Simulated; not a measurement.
**Which is lower?**

The two ends of one reaction step of C$_{2}$H$_{5}$FO, singlet (PBE0-D4/def2-TZVP).

A:

H1  (-1.225, 0.482, 0.860)
C2  (0.707, 0.544, 0.218)
C3  (0.478, -0.715, -0.157)
H4  (0.667, -1.555, 0.505)
O5  (-0.007, -1.134, -1.333)
H6  (-0.178, -0.378, -1.907)
F7  (-2.126, 0.628, 1.073)
H8  (0.546, 1.384, -0.449)
H9  (1.138, 0.743, 1.190)
(Å)

B:

| atom | x (Å) | y (Å) | z (Å) |
| --- | --- | --- | --- |
| H1 | -0.4207 | 1.0273 | 0.5043 |
| C2 | 0.5737 | 0.5839 | 0.5170 |
| C3 | 0.6176 | -0.6916 | -0.2430 |
| H4 | 1.5972 | -1.2058 | -0.2764 |
| O5 | -0.3214 | -1.1947 | -0.8143 |
| H6 | -1.7543 | -0.3812 | -0.7298 |
| F7 | -2.4948 | 0.1926 | -0.5935 |
| H8 | 1.3071 | 1.2755 | 0.0896 |
| H9 | 0.8955 | 0.3939 | 1.5461 |

Computed with an electronic-structure code (basis: def2-TZVPP); correlated methods freeze the cores. B3LYP uses VWN-RPA correlation.

(1) Which structure is lower at CCSD(T), and by how much? (Judge from chemistry; the value comes from the calculation.)

The T1 diagnostic stays at or below 0.014.

## Answers

(1) By the calculation: B, by 0.633 eV (electronic energy, against the other). By their contacts, A is a complex of C₂H₄O (C=CO) + HF and B is a complex of C₂H₄O (CC=O) + HF.

All methods give the same order:

| method | E(B) − E(A) (eV) |
| --- | --- |
| SPW92 | -0.543 |
| PBE-D4 | -0.590 |
| BLYP-D4 | -0.624 |
| r2SCAN-D4 | -0.601 |
| B97M-V | -0.646 |
| PBE0-D4 | -0.596 |
| B3LYP-D4 | -0.627 |
| r2SCAN0-D4 | -0.601 |
| BHLYP-D4 | -0.654 |
| CAM-B3LYP-D4 | -0.656 |
| wB97X-V | -0.680 |
| wB97M-V | -0.618 |
| B2PLYP | -0.650 |
| PBE-QIDH | -0.627 |
| RPA on PBE | -0.663 |
| HF | -0.726 |
| MP2 | -0.628 |
| CCSD | -0.643 |
| CCSD(T) | -0.633 |

For scale, one of the runs: CCSD(T)/def2-TZVPP, 194 basis functions, launched by `dft run in.yaml --threads 4 --pin off --events-out ev --progress --plain --max-ram 9574MiB`. Time: 41 s of wall clock on 4 CPU threads of a Oxide Virtual Turin-like; the host was shared. Peak host memory: 2.4 GiB.
